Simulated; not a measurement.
**Rock-salt MgSe**

Computed with PBE0 (plane waves, PAW).

Run with plane-wave cutoff 460 eV, 8×8×8 k mesh, Fermi–Dirac smearing 0.01 eV, scalar-relativistic PAW data made under PBE.

Cell (relaxed at this level):

```cif
data_Mg4Se4
_chemical_formula_sum 'Mg4 Se4'
_space_group_name_H-M_alt 'Fm-3m'
_space_group_IT_number 225
_space_group_name_Hall '-F 4 2 3'
_cell_length_a 5.46620
_cell_length_b 5.46620
_cell_length_c 5.46620
_cell_angle_alpha 90.000
_cell_angle_beta 90.000
_cell_angle_gamma 90.000
loop_
_atom_site_label
_atom_site_type_symbol
_atom_site_symmetry_multiplicity
_atom_site_Wyckoff_symbol
_atom_site_fract_x
_atom_site_fract_y
_atom_site_fract_z
_atom_site_occupancy
Mg1 Mg 4 a 0.00000 0.00000 0.00000 1
Se1 Se 4 b 0.50000 0.50000 0.50000 1
```
(The calculation used a cell of 2 atoms; values per cell refer to that cell.)

* **bulk modulus**: 66.4 GPa
* **band gap**: 3.35 eV (on the SCF k mesh) (indirect)
* **smallest direct gap on the k points sampled**: 4.20 eV
* **width of the whole s-p valence band**: 14.19 eV
* **pressure derivative B′ of the bulk modulus**: 4.1

Spin–orbit coupling is not included.

Computed values are for the static lattice.

The program is a quantum-chemistry and plane-wave code.
